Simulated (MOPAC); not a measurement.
**C3H3NO (SMILES CN=C=C=O): PM6**

Aim: the adiabatic ionisation energy of C3H3NO at PM6, from 2 runs. 

The results are computed with MOPAC 23.2.5.

7 further runs of the same task are left out: 3 that didn't finish, 4 set aside as unsound or not needed.

**1. The molecule**

C3H3NO: 8 atoms, total charge 0, spin state singlet. SMILES: `CN=C=C=O`. All atoms were displaced at random from a relaxed shape. The run starts from this shape.

Bond lengths: C1–N2 1.439 Å, N2–C3 1.251 Å, C3–C4 1.361 Å, C4–O5 1.128 Å, C1–H6 1.084 Å, C1–H7 1.096 Å, C1–H8 1.102 Å. Angles: C1–N2–C3 117.3°, N2–C3–C4 138.8°, C3–C4–O5 159.3°, N2–C1–H6 107.6°, N2–C1–H7 107.5°, N2–C1–H8 114.6°, H6–C1–H7 107.1°, H6–C1–H8 109.1°, H7–C1–H8 110.6°.

**2. A structure relaxation at PM6**

Contents of input.mop:

```
PM6 DISP PRECISE CYCLES=300 GNORM=0.01 BONDS EF AUX(PRECISION=6) THREADS=1
C3H3NO charge 0
CN=C=C=O
C     -0.503112    -0.962926     0.822258
N      0.543910    -0.085089     0.371476
C      0.296658     0.644856    -0.613426
C      0.909827     1.607725    -1.355070
O      1.063110     2.377775    -2.164853
H     -0.710878    -0.721372     1.858501
H     -0.107966    -1.985343     0.802712
H     -1.437544    -0.898063     0.242282
```

Launch:

```bash
$ mopac input.mop
```

input.out:

```text
MOPAC v23.2.5
PM6 CALCULATION RESULTS
[...]
 *  GNORM      - EXIT WHEN GRADIENT NORM DROPS BELOW 0.010
[...]
           Empirical Formula: C3 H3 N O  =     8 atoms
      MOLECULAR POINT GROUP   :   Cs
[...]
 CYCLE:     1 TIME:   0.004 TIME LEFT:  2.00D  GRAD.:   151.808 HEAT:  28.73728
[...]
 CYCLE:    31 TIME:   0.004 TIME LEFT:  2.00D  GRAD.:     0.005 HEAT:  24.88898
[...]
     SCF FIELD WAS ACHIEVED
[...]
     *    WARNING - An energy term is incorrect or missing!
     *    FINAL HEAT OF FORMATION     =     24.88898 KCAL/MOL
     *    SUM OF CONTRIBUTIONS TO HoF =     24.87505 KCAL/MOL
     *                     DIFFERENCE =      0.01393 KCAL/MOL
          TOTAL ENERGY            =       -876.83800 EV
          ELECTRONIC ENERGY       =      -2537.92373 EV
          CORE-CORE REPULSION     =       1661.08573 EV
          COSMO AREA              =        109.23 SQUARE ANGSTROMS
          COSMO VOLUME            =         89.90 CUBIC ANGSTROMS
          GRADIENT NORM           =          0.00511          =       0.00181 PER ATOM
          IONIZATION POTENTIAL    =          8.649454 EV
          HOMO LUMO ENERGIES (EV) =         -8.649 -1.061
          NO. OF FILLED LEVELS    =         13
          MOLECULAR WEIGHT        =         69.0628         POINT GROUP:  Cs
[...]
                             CARTESIAN COORDINATES
   1    C       -0.531796344    -0.985091246     0.828760175
   2    N        0.541617235    -0.090719978     0.387136869
   3    C        0.385111103     0.678787342    -0.585013936
   4    C        0.919258005     1.609309161    -1.363797689
   5    O        1.036377199     2.400576787    -2.210827080
   6    H       -0.755671013    -0.759322570     1.889279698
   7    H       -0.152516788    -2.024626649     0.792722565
   8    H       -1.472026912    -0.936770758     0.255883966
           Empirical Formula: C3 H3 N O  =     8 atoms
      MOLECULAR POINT GROUP   :   Cs
[...]
              NET ATOMIC CHARGES AND DIPOLE CONTRIBUTIONS
  ATOM NO.   TYPE          CHARGE      No. of ELECS.   s-Pop       p-Pop
    1          C          -0.359320        4.3593     1.09122     3.26810
    2          N          -0.065865        5.0659     1.67410     3.39176
    3          C          -0.279793        4.2798     1.14790     3.13190
    4          C           0.449983        3.5500     1.13132     2.41870
    5          O          -0.255425        6.2554     1.84179     4.41363
    6          H           0.176931        0.8231     0.82307
    7          H           0.176926        0.8231     0.82307
    8          H           0.156563        0.8434     0.84344
 DIPOLE           X         Y         Z       TOTAL
 POINT-CHG.    -0.935    -1.721     1.470     2.448
 HYBRID        -0.300     0.319    -0.531     0.688
 SUM           -1.234    -1.402     0.939     2.090
[...]
 * JOB ENDED NORMALLY *
[...]
```

Wall time 0.14 s (1 thread of Intel Xeon Platinum 8259CL at 2.50GHz (Skylake/Cascade Lake), shared host).

Step by step:

```csv
step,energy from the first frame kept (eV),largest force (eV/Å)
0,0.0000,4.8141
2,-0.0835,2.2125
4,-0.1278,0.8942
6,-0.1462,2.4736
8,-0.1620,0.4556
10,-0.1652,0.1009
12,-0.1658,0.0316
14,-0.1661,0.0404
16,-0.1664,0.0313
18,-0.1666,0.0355
20,-0.1668,0.0164
22,-0.1669,0.0078
24,-0.1669,0.0022
26,-0.1669,0.0009
28,-0.1669,0.0003
30,-0.1669,0.0001
```

After the run. Bond lengths: C1–N2 1.465 Å, N2–C3 1.250 Å, C3–C4 1.326 Å, C4–O5 1.165 Å, C1–H6 1.107 Å, C1–H7 1.107 Å, C1–H8 1.102 Å. Angles: C1–N2–C3 121.2°, N2–C3–C4 147.0°, C3–C4–O5 160.8°, N2–C1–H6 108.2°, N2–C1–H7 108.2°, N2–C1–H8 116.2°, H6–C1–H7 107.0°, H6–C1–H8 108.4°, H7–C1–H8 108.5°.

**3. The doublet cation: a geometry optimisation at PM6**

Contents of run.mop:

```
PM6 DOUBLET UHF GNORM=0.05 CYCLES=300 CHARGE=1 DISP AUX(PRECISION=6) T=10M THREADS=1
C3H3NO

C     -0.531796 1    -0.985091 1     0.828760 1
N      0.541617 1    -0.090720 1     0.387137 1
C      0.385111 1     0.678787 1    -0.585014 1
C      0.919258 1     1.609309 1    -1.363798 1
O      1.036377 1     2.400577 1    -2.210827 1
H     -0.755671 1    -0.759323 1     1.889280 1
H     -0.152517 1    -2.024627 1     0.792723 1
H     -1.472027 1    -0.936771 1     0.255884 1
```

Launch:

```bash
$ mopac run.mop
```

run.out (excerpt; [...] marks lines left out):

```text
MOPAC v23.2.5
PM6 CALCULATION RESULTS
[...]
 *  GNORM      - EXIT WHEN GRADIENT NORM DROPS BELOW 0.050
[...]
           Empirical Formula: C3 H3 N O  =     8 atoms
      MOLECULAR POINT GROUP   :   Cs
[...]
 CYCLE:     1 TIME:   0.008 TIME LEFT: 10.00M  GRAD.:   203.747 HEAT:  214.8467
[...]
 CYCLE:    59 TIME:   0.004 TIME LEFT: 10.00M  GRAD.:     0.054 HEAT:  200.7338
[...]
     SCF FIELD WAS ACHIEVED
[...]
                              SUM =        200.73384 KCAL/MOL = FINAL HEAT OF FORMATION
          TOTAL ENERGY            =       -869.21204 EV
          ELECTRONIC ENERGY       =      -2522.96042 EV
          CORE-CORE REPULSION     =       1653.74837 EV
          COSMO AREA              =        109.57 SQUARE ANGSTROMS
          COSMO VOLUME            =         89.28 CUBIC ANGSTROMS
          GRADIENT NORM           =          0.05398          =       0.01908 PER ATOM
          IONIZATION POTENTIAL    =         14.531324 EV
          ALPHA SOMO LUMO (EV)    =        -14.531 -7.143
          BETA  SOMO LUMO (EV)    =        -17.714 -6.699
          NO. OF ALPHA ELECTRONS  =         13
          NO. OF BETA  ELECTRONS  =         12
          MOLECULAR WEIGHT        =         69.0628         POINT GROUP:  Cs
[...]
                             CARTESIAN COORDINATES
[...]
              NET ATOMIC CHARGES AND DIPOLE CONTRIBUTIONS
  ATOM NO.   TYPE          CHARGE      No. of ELECS.   s-Pop       p-Pop
    1          C          -0.387025        4.3870     1.10143     3.28559
    2          N           0.282139        4.7179     1.45568     3.26218
    3          C          -0.201958        4.2020     1.03534     3.16662
    4          C           0.517766        3.4822     1.07398     2.40826
    5          O           0.069398        5.9306     1.84617     4.08443
    6          H           0.245684        0.7543     0.75432
    7          H           0.245761        0.7542     0.75424
    8          H           0.228235        0.7718     0.77177
 DIPOLE           X         Y         Z       TOTAL
 POINT-CHG.    -1.153    -2.047     1.712     2.907
 HYBRID         0.050     0.324    -0.350     0.479
 SUM           -1.103    -1.724     1.362     2.458
[...]
                    (S**2)  =    0.795052
[...]
 * JOB ENDED NORMALLY *
[...]
```

Run time: 0.3 s. Hardware: 1 thread of Intel Xeon Platinum 8259CL at 2.50GHz (Skylake/Cascade Lake), shared host.

The path in brief:

```csv
step,energy from the first frame kept (eV),largest force (eV/Å)
0,0.0000,5.3226
3,-0.3277,4.6711
6,-0.5475,0.7218
9,-0.5866,0.4001
12,-0.5952,0.1973
15,-0.6061,0.1515
18,-0.6110,0.0709
21,-0.6117,0.0215
24,-0.6118,0.0133
27,-0.6118,0.0120
30,-0.6119,0.0062
33,-0.6119,0.0121
36,-0.6117,0.0505
39,-0.6120,0.0132
42,-0.6120,0.0023
45,-0.6120,0.0020
48,-0.6120,0.0016
51,-0.6120,0.0016
54,-0.6120,0.0018
57,-0.6120,0.0016
58,-0.6120,0.0017
```

After the run. Bond lengths: C1–N2 1.415 Å, N2–C3 1.190 Å, C3–C4 1.338 Å, C4–O5 1.144 Å, C1–H6 1.124 Å, C1–H7 1.124 Å, C1–H8 1.117 Å. Angles: C1–N2–C3 149.2°, N2–C3–C4 169.5°, C3–C4–O5 179.2°, N2–C1–H6 110.6°, N2–C1–H7 110.6°, N2–C1–H8 114.6°, H6–C1–H7 105.3°, H6–C1–H8 107.6°, H7–C1–H8 107.6°.

**4. Outcome**

Level: PM6.

| quantity | value |
| --- | --- |
| run 1, PM6: total energy at the end | -32.22320 Eh |
| run 1, PM6: dipole moment | 2.09 D |
| run 1, PM6: HOMO energy | -8.65 eV |
| run 1, PM6: LUMO energy | -1.06 eV |
| run 1, PM6: HOMO–LUMO gap | 7.59 eV |
| run 1, PM6: heat of formation | 24.9 kcal/mol |
| doublet cation: total energy at the end | -31.94295 Eh |
| doublet cation: HOMO energy (over α and β) | -14.53 eV |
| doublet cation: LUMO energy (over α and β) | -7.14 eV |
| doublet cation: heat of formation | 200.7 kcal/mol |
| doublet cation: ⟨S²⟩ | 0.795 |
| adiabatic ionisation energy (to the doublet cation, no zero-point term) | 7.625 eV |

What this shows: The adiabatic ionisation energy (to the doublet cation, no zero-point term) is 7.63 eV (176 kcal/mol). The optimisation (run 1, PM6) took 30 steps and changed the energy by -0.167 eV. The optimisation (doublet cation) took 58 steps and changed the energy by -0.612 eV.
